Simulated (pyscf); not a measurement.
# Exchange through silver: `[SH][Ag]` + `[SiH4]` → `[AgH]` + `[SiH3][SH]`

Gas phase, singlet surface, charge 0. Bonds broken: Ag1–S2, Si4–H5. Bonds formed: Ag1–H5, S2–Si4. Single points on ωB97X-D3(BJ)/def2-SVP structures (PySCF, gas phase).

Transition state (Å):

```xyz
8

Ag     0.0628     0.7303    -0.8470
S      1.8073    -0.6363    -0.1042
H      2.2052     0.1830     0.8901
Si    -1.1170    -0.5320     0.7694
H     -1.3721     1.4268    -1.0837
H     -1.1108    -1.9346     0.2939
H     -2.5154    -0.0361     0.8375
H     -0.4687    -0.3160     2.0845
```

One imaginary mode, 150i cm⁻¹; descent along it reached the two sides named, in the forms told below. At the saddle silver is bound to S, H and Si at once and the Si–H bond is already broken, so the silyl group passes from silver to sulfur; this is not a concerted four-centre swap.

```tsv
bond	change	reactant side (Å)	saddle	product side
Ag1–S2	breaks	2.317	2.337	2.499
Si4–H5	breaks	1.559	2.7	4.6
Ag1–H5	forms	1.793	1.613	1.638
S2–Si4	forms	4.8	3.1	2.183
```

Electronic energies relative to the separated reactants (eV):

```json
[
 {"level": "ωB97X-D3(BJ)/def2-TZVP", "barrier": "0.38", "reaction energy": "+0.36", "reverse barrier": "0.03"},
 {"level": "PBE/def2-TZVP", "barrier": "0.21", "reaction energy": "+0.22", "reverse barrier": "-0.01"},
 {"level": "r²SCAN/def2-TZVP", "barrier": "0.13", "reaction energy": "+0.24", "reverse barrier": "-0.12"},
 {"level": "B3LYP-D3(BJ)/def2-TZVP", "barrier": "0.51", "reaction energy": "+0.29", "reverse barrier": "0.22"},
 {"level": "PBE0-D3(BJ)/def2-TZVP", "barrier": "0.40", "reaction energy": "+0.27", "reverse barrier": "0.13"},
 {"level": "M06-2X/def2-TZVP", "barrier": "1.06", "reaction energy": "+0.41", "reverse barrier": "0.65"},
 {"level": "ωB97M-D3(BJ)/def2-TZVP", "barrier": "0.62", "reaction energy": "+0.30", "reverse barrier": "0.32"},
 {"level": "HF/def2-TZVP", "barrier": "2.12", "reaction energy": "+0.58", "reverse barrier": "1.54"}
]
```

With ωB97M-D3(BJ)/def2-TZVP energies and thermal terms (ideal gas, 1 atm, RRHO with modes under 100 cm⁻¹ raised to 100, one conformer, R ln 2 for chiral ones without a mode under 150 cm⁻¹), in eV:

| T (K) | ΔH‡ | ΔG‡ | ΔH | ΔG |
|---|---|---|---|---|
| 298 | 0.62 | 1.07 | +0.26 | +0.26 |
| 600 | 0.65 | 1.51 | +0.28 | +0.24 |
| 900 | 0.68 | 1.93 | +0.30 | +0.21 |
| 1200 | 0.71 | 2.34 | +0.32 | +0.18 |

On the reactant side the descent ends in an adduct with a Ag–Si, Ag–H contact, 0.75 eV under the separated species and 1.14 eV under the saddle at ωB97X-D3(BJ)/def2-TZVP. On the product side the descent ends in an adduct with a Ag–S contact, 1.02 eV under the separated species and 1.05 eV under the saddle at ωB97X-D3(BJ)/def2-TZVP. At PBE, r²SCAN the saddle lies under the separated products, which points to a path from their complex (located at ωB97X-D3(BJ) alone), and parting the products costs more than the saddle. What is counted as formed (Ag–H) is already present as a longer contact in the reactant adduct; forming that adduct is a step of its own. What is counted as broken (Ag–S) persists as a longer contact in the product adduct; parting that adduct is a step of its own. This is the saddle that the search found; another between the same sides may lie lower. Elements past Kr carry the def2 core potentials, without spin-orbit coupling.
